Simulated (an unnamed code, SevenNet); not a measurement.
InSe (R3m, No. 160): properties by level of theory

```json
[
 {"level (code)": "SevenNet-l3i5 (SevenNet)", "lattice parameter a (Å)": "[?]", "lattice parameter c (Å)": "29.372"},
 {"level (code)": "LDA (unnamed code)", "lattice parameter a (Å)": "3.973", "lattice parameter c (Å)": "[?]"},
 {"level (code)": "PBE (unnamed code)", "lattice parameter a (Å)": "[?]", "lattice parameter c (Å)": "[?]"},
 {"level (code)": "PBEsol (unnamed code)", "lattice parameter a (Å)": "[?]", "lattice parameter c (Å)": "25.297"},
 {"level (code)": "PBE-D4 (unnamed code)", "lattice parameter a (Å)": "[?]", "lattice parameter c (Å)": "24.847"}
]
```

Q: Complete the blanks.

A: 
- SevenNet-l3i5 (SevenNet), lattice parameter a (Å): 4.092
- LDA (unnamed code), lattice parameter c (Å): 24.386
- PBE (unnamed code), lattice parameter a (Å): 4.087
- PBE (unnamed code), lattice parameter c (Å): 27.803
- PBEsol (unnamed code), lattice parameter a (Å): 4.009
- PBE-D4 (unnamed code), lattice parameter a (Å): 4.034

The unnamed code's density-functional and Hartree–Fock values are scalar-relativistic unless marked +SOC, with PAW data made under PBE.

Static lattice: no zero-point or thermal effects.
